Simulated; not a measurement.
# Structure relaxation of AlTe₃

Method: DFT PBE, scalar-relativistic, plane waves, PAW. Cutoff 420 eV, Γ-centred k mesh, Gaussian smearing, no spin polarisation in the final step.

AlTe₃ was placed on the ReO3 structure type (Pm-3m, No. 221), with Al in place of Re, Te in place of O, at a guessed volume.

```
Al Te
1.0
     5.23726    0.00000    0.00000
     0.00000    5.23726    0.00000
     0.00000    0.00000    5.23726
Al Te
1 3
Cartesian
  0.0000 0.0000 0.0000
  2.6186 0.0000 0.0000
  0.0000 2.6186 0.0000
  0.0000 0.0000 2.6186
```

Cell and atoms relax at zero pressure; the relaxation can't lower the symmetry of the start.

The zero of energy is the elements' standard structures at the same level; no fitted shifts are applied.

(1) Describe the relaxed structure.

(2) What are its volume, energy, density and gap?

Results:

(1) It keeps Pm-3m (No. 221). The result has the ReO3 structure. Conventional cell: a = 5.407 Å. Al is coordinated by 6 Te at 2.70 Å; around Te lie 2 Al at 2.70 Å.

```xyz
4
Lattice="5.4068 0.0000 0.0000 0.0000 5.4068 0.0000 0.0000 0.0000 5.4068" Properties=species:S:1:pos:R:3 pbc="T T T"
Al    0.0000    0.0000    0.0000
Te    2.7034    0.0000    0.0000
Te    0.0000    2.7034    0.0000
Te    0.0000    0.0000    2.7034
```

(2) The volume per atom is 39.51 Å³. The density is 4.31 g/cm³. The energy over the elements is 0.32 eV/atom. The gap on the 10×10×10 mesh is 0 eV (a metal).

The final run used a 10×10×10 mesh on its 4-atom cell and 0.10 eV smearing. The k mesh leaves about 4 meV/atom of noise in metals. Spin–orbit coupling is left out. A later test with randomly moved atoms lowered the energy by 501 meV/atom on a coarse mesh, so it isn't stable against such moves and is likely a saddle point held by symmetry. The steps took of the order of 60 core-seconds in all.

Cost: 6 runs of about 30 core-minutes in all, on Intel Xeon 6975P-C (Granite Rapids) (shared hosts).